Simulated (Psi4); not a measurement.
Two rigid molecules brought together: CH4 ··· ClF (SMILES C and FCl). Monomers: optimised at B3LYP-D3(BJ) (def2-TZVP), held rigid. Orientation: lowest of the rigid-body minima from ten starts at GFN2-xTB. R is the distance of the centres of mass, along which the second monomer moves.

Levels: PBE/def2-TZVP, counterpoise-corrected (Psi4); PBE-D3(BJ)/def2-TZVP, counterpoise-corrected (Psi4); SAPT0/jun-cc-pVDZ, frozen core (Psi4).

Interaction energies in kcal/mol; the last columns give the difference from SAPT0:

| R / Å | PBE/def2-TZVP | PBE-D3(BJ)/def2-TZVP | SAPT0/jun-cc-pVDZ | PBE/def2-TZVP − SAPT0/jun-cc-pVDZ | PBE-D3(BJ)/def2-TZVP − SAPT0/jun-cc-pVDZ |
|---|---|---|---|---|---|
| 3.16 | 2.55 | 1.54 | 5.37 | -2.83 | -3.83 |
| 3.30 | 0.70 | -0.25 | 2.62 | -1.91 | -2.87 |
| 3.56 | -0.64 | -1.48 | 0.22 | -0.85 | -1.70 |
| 3.73 | -0.84 | -1.61 | -0.35 | -0.49 | -1.26 |
| 3.95 | -0.82 | -1.48 | -0.58 | -0.25 | -0.90 |
| 4.15 | -0.70 | -1.26 | -0.57 | -0.14 | -0.69 |
| 4.44 | -0.51 | -0.92 | -0.45 | -0.06 | -0.48 |
| 4.72 | -0.34 | -0.65 | -0.33 | -0.01 | -0.32 |
| 5.22 | -0.16 | -0.33 | -0.18 | 0.02 | -0.15 |
| 5.92 | -0.05 | -0.13 | -0.08 | 0.03 | -0.05 |
| 6.93 | -0.01 | -0.04 | -0.03 | 0.02 | -0.01 |
| 8.27 | 0.00 | -0.01 | -0.01 | 0.01 | 0.00 |

PBE/def2-TZVP is furthest from SAPT0/jun-cc-pVDZ at 3.16 (-2.83 kcal/mol, below); its mean absolute difference over the points is 0.55 kcal/mol.

PBE-D3(BJ)/def2-TZVP is furthest from SAPT0/jun-cc-pVDZ at 3.16 (-3.83 kcal/mol, below); its mean absolute difference over the points is 1.02 kcal/mol.
